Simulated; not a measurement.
Input file:

```yaml
crystal:
  periodic: [false, false, false]
  atoms:
    - {symbol: Se, position_ang: [0.000000, 0.000000, 0.000000]}
    - {symbol: Li, position_ang: [0.000000, 0.000000, 4.823000]}
basis:
  gaussian: {orbitals: def2-SVP}
total_charge: 1
correlation: {method: sc_nevpt2, electrons: outside_noble_gas, active_space: {window: {electrons: 6, orbitals: 3}, states: [{multiplicity: 1, weights: [1, 1, 1]}], root: 0}}
```

```sh
$ dft run in.yaml --threads 1 --pin off --events-out ev --progress --plain --max-ram 2393MiB
```

Output:

```
650 factors; integrals over basis functions are off by at most 4.3e-7 eV
mean field evaluation 1: about -65488.9437 eV, gradient 1.5e1 eV
mean field evaluation 2: about -65488.9451 eV, gradient 1.5e1 eV
mean field evaluation 4: about -65489.3897 eV, gradient 4.4e-1 eV
mean field evaluation 8: about -65489.3911 eV, gradient 6.0e-4 eV
mean field evaluation 16: about -65489.3911 eV, gradient 4.5e-4 eV
mean field evaluation 32: about -65489.1073 eV, gradient 4.9e-1 eV
mean field evaluation 64: about -65489.3911 eV, gradient 5.3e-2 eV
mean field -65489.39110281 eV, -2406.6907327246 hartree, gradient 3.3e-6 eV, S^2 0.000000; 9 other end points of the search recorded, 0 dependent functions left out; unrestricted orbitals would lower it
reference -65489.39110281 eV, -2406.6907327246 hartree; 18, 18 occupied and 23, 23 virtual orbitals, 650 factors
Error: 3 states are sought, and the space of determinants holds 1 states of this symmetry and spin
```

The run gave no result to rely on (stopped by an error).

Ran on 1 thread of Arm Neoverse V1, shared host: 0.81 s wall, 0.17 GiB peak host memory.
